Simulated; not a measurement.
Molecular dynamics, step by step

C$_{3}$H$_{4}$NO (SMILES [OH-].C=CC#N) (charge -1), singlet, CAM-B3LYP-D4/cc-pVDZ. Settings (timestep in fs, temperature in K; T counts 21 degrees of freedom):

```yaml
hamiltonian: {xc: {name: CAM-B3LYP}, dispersion: d4}
md: {n_steps: 80, timestep: 0.5, temperature: 1000, ensemble: nve, seed: 964, initial_velocities: maxwell_boltzmann}
```

Start (the SMILES describes the start alone):

```
atom    x (Å)    y (Å)    z (Å)
  O1   0.5875   1.1921  -2.4359
  H2  -0.0988   0.8468  -3.0142
  C3   0.4967   0.3234   0.1256
  C4  -0.4481  -0.5031   0.5933
  C5  -0.5059  -0.9713   1.9348
  N6  -0.5656  -1.3603   3.0228
  H7   1.2643   0.6503   0.8293
  H8   0.5101   0.6856  -0.9949
  H9  -1.2403  -0.8634  -0.0607
```

| step | time (fs) | potential energy less the start (meV) | kinetic energy (meV) | T (K) |
| --- | --- | --- | --- | --- |
| 0 | 0.00 | 0.0 | 904.8 | 1000 |
| 5 | 2.50 | 134.0 | 772.4 | 854 |
| 10 | 5.00 | 260.2 | 645.8 | 714 |
| 15 | 7.50 | 328.3 | 578.8 | 640 |
| 20 | 10.00 | 130.3 | 775.1 | 857 |
| 25 | 12.50 | 71.4 | 833.1 | 921 |
| 30 | 15.00 | 104.4 | 801.8 | 886 |
| 35 | 17.50 | -14.4 | 919.0 | 1016 |
| 40 | 20.00 | 177.6 | 728.9 | 806 |
| 45 | 22.50 | 189.2 | 716.1 | 791 |
| 50 | 25.00 | 193.1 | 713.2 | 788 |
| 55 | 27.50 | 109.0 | 796.0 | 880 |
| 60 | 30.00 | 157.9 | 747.7 | 826 |
| 65 | 32.50 | 221.1 | 684.2 | 756 |
| 70 | 35.00 | 371.6 | 534.7 | 591 |
| 75 | 37.50 | 312.6 | 592.9 | 655 |
| 80 | 40.00 | 120.5 | 784.3 | 867 |

Step 5, positions (Å) and forces (eV/Å):

```csv
atom,x,y,z,Fx,Fy,Fz
O1,0.596,1.188,-2.410,-0.940,-0.671,-0.536
H2,-0.049,0.761,-3.051,0.815,0.497,0.938
C3,0.485,0.338,0.142,-1.399,-0.660,-2.102
C4,-0.466,-0.517,0.557,0.615,0.529,1.409
C5,-0.511,-0.962,1.921,-0.057,-1.217,1.937
N6,-0.543,-1.358,3.033,0.036,0.797,-1.907
H7,1.338,0.590,0.722,0.767,0.292,1.152
H8,0.413,0.695,-1.016,0.460,0.414,-0.401
H9,-1.310,-0.824,-0.045,-0.297,0.019,-0.491
```

Step 40, positions (Å) and forces (eV/Å):

| atom | x | y | z | Fx | Fy | Fz |
| --- | --- | --- | --- | --- | --- | --- |
| O1 | 0.635 | 1.175 | -2.301 | -0.252 | -2.049 | -0.371 |
| H2 | 0.533 | 0.198 | -2.579 | 0.235 | 1.990 | 0.376 |
| C3 | 0.361 | 0.356 | 0.061 | 1.561 | -1.122 | 3.161 |
| C4 | -0.561 | -0.503 | 0.544 | -1.999 | 0.715 | -1.116 |
| C5 | -0.537 | -1.030 | 1.855 | 0.780 | -0.241 | 2.673 |
| N6 | -0.392 | -1.285 | 2.999 | -0.476 | -0.018 | -1.884 |
| H7 | 1.149 | 0.256 | 0.914 | -0.061 | 0.761 | -1.443 |
| H8 | 0.488 | 0.922 | -1.137 | 0.084 | 0.537 | -1.315 |
| H9 | -1.558 | -0.506 | 0.061 | 0.128 | -0.572 | -0.081 |

Step 65, positions (Å) and forces (eV/Å):

```
atom       x       y       z      Fx      Fy      Fz
  O1   0.679   1.164  -2.324   1.004   0.056  -3.700
  H2   0.992   0.248  -2.254  -0.067   0.170  -0.160
  C3   0.335   0.286   0.135  -1.178   0.836  -0.701
  C4  -0.754  -0.425   0.575   2.573  -0.489   0.062
  C5  -0.517  -1.068   1.822  -0.530   0.325   3.650
  N6  -0.303  -1.269   2.973  -0.242  -0.391  -2.220
  H7   1.208   0.475   0.808  -0.632  -0.719   0.458
  H8   0.440   1.223  -1.418  -0.819  -0.108   2.889
  H9  -1.605  -0.775  -0.015  -0.109   0.321  -0.278
```

Last step (80):

```tsv
atom	x (Å)	y (Å)	z (Å)
O1	0.7139	1.1654	-2.3736
H2	1.2595	0.3387	-2.2625
C3	0.2741	0.2945	0.1586
C4	-0.7954	-0.4215	0.5938
C5	-0.5396	-1.0439	1.8721
N6	-0.2482	-1.2976	2.9519
H7	1.1499	0.2800	0.9761
H8	0.3382	1.2350	-1.4444
H9	-1.5379	-0.7447	-0.1667
```

The run took about 85 s on 4 CPU threads of an Arm Neoverse V1 (shared host).
